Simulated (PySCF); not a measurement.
A series of substituents X on one scaffold: ethyl-X. All species are isolated molecules in the gas phase. One relaxed conformer stands for each flexible species; it need not be the lowest. Strings in code marks are SMILES.

The numbers are results of PBE-D3(BJ)/def2-TZVP // B3LYP-D3(BJ)/def2-TZVP run with PySCF, not measurements. 

```tsv
species	S1 oscillator strength	HOMO–LUMO gap (eV)
X = isopropyl (`CCC(C)C` (C–C–C–C torsion 173°))	0.006	7.84
X = chloro (`CCCl`)	0.001	6.58
X = amino (`CCN`)	0.026	5.59
X = dimethylamino (`CCN(C)C` (C–C–N–C torsion 65°))	0.019	4.90
X = cyano (`N#CCC`)	0.000	7.53
X = formyl (`O=CCC` (C–C–C–O torsion 124°))	0.000	3.88
X = borono	0.028	7.09
X = cyclopropyl	0.021	7.26
```
